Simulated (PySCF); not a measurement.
Lewis adducts of In(CH3)3. All species are isolated molecules in the gas phase. One relaxed conformer stands for each flexible species; it need not be the lowest. Strings in code marks are SMILES.

Calculation: ωB97X-D3(BJ)/def2-TZVP // B3LYP-D3(BJ)/def2-SVP (PySCF). All candidates: neutral, multiplicity 1. Excitations are Tamm–Dancoff values on a coarser integration grid. The basis has no diffuse functions, so Rydberg states are missing or too high.

S1 excitation (TDA): 5.86 eV
HOMO: -9.19 eV
dipole moment: 1.15 D

**Question.** Identify which member has these values.
A. `c1ccncc1`
B. `CC#N`
C. `CSC`
D. [In(CH3)3(CO)]

**Answer.** D, [In(CH3)3(CO)]. The others give `CC#N`: 7.77 eV, -11.98 eV, 4.03 D; `c1ccncc1`: 5.24 eV, -9.83 eV, 2.24 D; `CSC`: 5.61 eV, -8.72 eV, 1.60 D
